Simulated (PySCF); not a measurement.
# UPBE0/aug-cc-pVTZ run of OF (Oxygen monofluoride)

What is the vertical electron affinity of OF (Oxygen monofluoride) at UPBE0/aug-cc-pVTZ? Input form: a Python script.

Program for the calculation: PySCF 2.14.0.

1 further run of the same task is left out (set aside as unsound or not needed). Runs told in other sessions of the task aren't counted.

### 1 The molecule

OF has 2 atoms, charge 0, and is taken as a doublet. As SMILES, `[O]F`. The shape is that of a GFN2-xTB optimisation.

Bond lengths: O1–F2 1.298 Å.

### 2 The energy at UPBE0/aug-cc-pVTZ

The input, input.py:

```python
from pyscf import gto, dft

mol = gto.Mole()
mol.atom = '''
O        0.000000       0.000000       0.000000
F        0.000000       0.000000       1.298450
'''
mol.charge = 0
mol.max_memory = 1860
mol.verbose = 3
mol.spin = 1
mol.basis = 'aug-cc-pvtz'
mol.build()

mf = dft.UKS(mol, xc='pbe0')
mf.grids.level = 5
mf.conv_tol = 1e-10
mf.kernel()
if not mf.converged:
    mf = mf.newton().run(mf.mo_coeff, mf.mo_occ)

e_tot = mf.e_tot
print('E = %.10f Eh' % e_tot)
```

Started as:

```console
$ OMP_NUM_THREADS=1 python input.py
```

What it wrote:

```text
converged SCF energy = -174.773812066044  <S^2> = 0.75360701  2S+1 = 2.0036038
E = -174.7738120660 Eh
```

It took 6.6 s on 1 thread of Intel Xeon 6975P-C (Granite Rapids), shared host; peak memory 0.43 GiB.

### 3 The singlet anion at the same level

The input, geometry.xyz:

```xyz
2

O      0.000000     0.000000     0.000000
F      0.000000     0.000000     1.298450
```

The input, job.py:

```python
from pyscf import gto, dft

mol = gto.Mole()
mol.atom = 'geometry.xyz'
mol.charge = -1
mol.basis = 'aug-cc-pvtz'
mol.verbose = 3
mol.spin = 0
mol.max_memory = 1860
mol.build()

ks = dft.RKS(mol, xc='pbe0')
ks.conv_tol = 1e-10
ks.grids.level = 5
ks.kernel()
if not ks.converged:
    ks = ks.newton().run(ks.mo_coeff, ks.mo_occ)

e_final = ks.e_tot
print('E = %.10f Eh' % e_final)
```

Started as:

```console
$ OMP_NUM_THREADS=1 python job.py
```

What it wrote:

```text
converged SCF energy = -174.826128131443
E = -174.8261281314 Eh
```

It took 3.9 s on 1 thread of Intel Xeon 6975P-C (Granite Rapids), shared host; peak memory 0.42 GiB.

### 4 Summary of results

At UPBE0/aug-cc-pVTZ:

| quantity | value |
| --- | --- |
| doublet OF: total energy | -174.77381 Eh |
| doublet OF: dipole moment | 0.16 D |
| doublet OF: HOMO energy (highest over α and β) | -8.96 eV |
| doublet OF: LUMO energy (lowest over α and β) | -4.47 eV |
| doublet OF: ⟨S²⟩ | 0.754 |
| singlet anion: total energy | -174.82613 Eh |
| singlet anion: HOMO energy | 1.37 eV |
| singlet anion: LUMO energy | 6.22 eV |
| singlet anion: HOMO–LUMO gap (to an unbound level, set by the basis) | 4.84 eV |
| vertical electron affinity (to the singlet anion) | 1.424 eV |

**Reading.** At fixed nuclei the extra electron is bound by 1.42 eV (33 kcal/mol). The HOMO (singlet anion) lies at positive energy, 1.37 eV, from the functional's self-interaction, a short basis or an electron that isn't bound; only total energies against the neutral tell.
